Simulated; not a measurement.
Born–Oppenheimer molecular dynamics of BFH3N (6 atoms, charge 0, multiplicity 1). It starts from a relaxed structure.

Method: RKS LDA/def2-mTZVP.

```json
{"ensemble": "NVT, Langevin thermostat", "time step": "2.5 fs", "steps asked": "40", "set temperature": "700 K", "friction": "0.01 /fs", "seed": "38484"}
```

Frames 5 fs apart, positions in Å.

Velocities at 0.0 fs (Å/ps):

```
B 11.19 -2.02 -0.71
F -1.87 -4.75 -2.23
N -4.81 12.19 1.47
H -18.99 -45.27 26.32
H -3.44 -28.22 8.58
H 4.49 15.25 -5.73
```

```xyz
6
Properties=species:S:1:pos:R:3 time_fs=0.0 energy_less_start_eV=0.000 T=583
B 0.066 0.017 -0.046
F -0.029 -0.648 1.111
N 1.272 0.011 -0.729
H 2.100 -0.480 -0.389
H 1.406 0.497 -1.613
H -0.899 0.604 -0.466
6
Properties=species:S:1:pos:R:3 time_fs=5.0 energy_less_start_eV=0.355 T=392
B 0.111 0.008 -0.043
F -0.046 -0.682 1.096
N 1.256 0.058 -0.711
H 1.931 -0.630 -0.362
H 1.437 0.404 -1.732
H -0.863 0.684 -0.474
6
Properties=species:S:1:pos:R:3 time_fs=10.0 energy_less_start_eV=0.540 T=458
B 0.089 0.021 -0.024
F -0.068 -0.718 1.082
N 1.288 0.097 -0.722
H 1.928 -0.732 -0.441
H 1.440 0.277 -1.617
H -0.784 0.683 -0.380
6
Properties=species:S:1:pos:R:3 time_fs=15.0 energy_less_start_eV=0.808 T=656
B 0.063 0.042 -0.005
F -0.093 -0.751 1.071
N 1.356 0.091 -0.696
H 1.963 -0.631 -0.533
H 1.454 0.347 -1.854
H -0.904 0.756 -0.264
6
Properties=species:S:1:pos:R:3 time_fs=20.0 energy_less_start_eV=0.535 T=456
B 0.061 0.080 -0.006
F -0.105 -0.781 1.059
N 1.395 0.094 -0.694
H 2.190 -0.620 -0.509
H 1.326 0.437 -1.674
H -0.937 0.798 -0.165
6
Properties=species:S:1:pos:R:3 time_fs=25.0 energy_less_start_eV=0.289 T=761
B 0.108 0.105 0.000
F -0.119 -0.804 1.024
N 1.390 0.088 -0.662
H 2.262 -0.495 -0.521
H 1.390 0.548 -1.570
H -0.803 0.804 -0.230
6
Properties=species:S:1:pos:R:3 time_fs=30.0 energy_less_start_eV=0.659 T=748
B 0.196 0.097 0.031
F -0.126 -0.807 0.975
N 1.357 0.073 -0.615
H 2.188 -0.390 -0.501
H 1.544 0.776 -1.509
H -0.703 0.913 -0.418
6
Properties=species:S:1:pos:R:3 time_fs=35.0 energy_less_start_eV=0.879 T=633
B 0.211 0.097 0.068
F -0.132 -0.806 0.918
N 1.371 0.084 -0.616
H 2.206 -0.532 -0.384
H 1.533 0.782 -1.150
H -0.471 0.843 -0.434
6
Properties=species:S:1:pos:R:3 time_fs=40.0 energy_less_start_eV=0.886 T=817
B 0.219 0.111 0.085
F -0.150 -0.816 0.884
N 1.431 0.070 -0.590
H 2.220 -0.594 -0.334
H 1.675 1.124 -1.140
H -0.541 0.994 -0.405
6
Properties=species:S:1:pos:R:3 time_fs=45.0 energy_less_start_eV=0.516 T=1049
B 0.239 0.166 0.058
F -0.175 -0.846 0.876
N 1.498 0.088 -0.569
H 2.241 -0.462 -0.353
H 1.875 0.904 -0.874
H -0.634 1.082 -0.187
6
Properties=species:S:1:pos:R:3 time_fs=50.0 energy_less_start_eV=0.910 T=721
B 0.232 0.198 0.026
F -0.190 -0.862 0.871
N 1.544 0.103 -0.539
H 2.336 -0.532 -0.206
H 2.153 1.060 -0.853
H -0.532 1.041 0.095
6
Properties=species:S:1:pos:R:3 time_fs=55.0 energy_less_start_eV=0.634 T=546
B 0.260 0.164 0.034
F -0.192 -0.855 0.854
N 1.597 0.134 -0.520
H 2.135 -0.615 -0.022
H 2.134 1.025 -0.841
H -0.507 1.193 0.212
```

Of the whole run (100 fs, mean temperature of the second half 655 K): A step of 2.5 fs is long for free X–H stretches (periods near 10 fs) and can bias their spread and the temperature. A run of 0.1 ps of so small a system gives no equilibrium averages.

Run time: 28 s on 2 threads of Arm Neoverse N1, on a shared host, peak memory 0.1 GiB.
